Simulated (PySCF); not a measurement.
Homolysis of single bonds, series Al Br-SiH3. Gas-phase values, no solvent. Strings in code marks are SMILES.

The dipole moment from two functionals at the same geometries (PBE0-D3(BJ)/def2-TZVP), both in PySCF: PBE-D3(BJ)/def2-TZVP and ωB97X-D3(BJ)/def2-TZVP. 

```
species                                      PBE-D3(BJ)/def2-TZVP (D)  ωB97X-D3(BJ)/def2-TZVP (D)
-------------------------------------------  ------------------------  --------------------------
whole molecule (`[Br][Al]([Br])[Br]`)                            0.00                        0.00
radical fragment (`[Br][Al][Br]`)                                1.18                        1.40
whole molecule (`[Br][Al]([SiH3])[Br]`)                          1.27                        1.40
radical fragment (`[SiH3]`)                                      0.03                        0.02
radical fragment (`[Al]([Br])[SiH3]`)                            1.38                        1.64
whole molecule (`[SiH3][Al]([SiH3])[Br]`)                        1.08                        1.29
radical fragment (`[SiH3][Al][SiH3]`)                            0.66                        0.74
whole molecule (`[SiH3][Al]([SiH3])[SiH3]`)                      0.13                        0.16
```

Over these rows, drawn at random from the members with no instability flagged (it was tested for open shells, ions and some series alone), PBE minus ωB97X-D3(BJ): mean -0.11 D, from -0.26 D to 0.00 D.
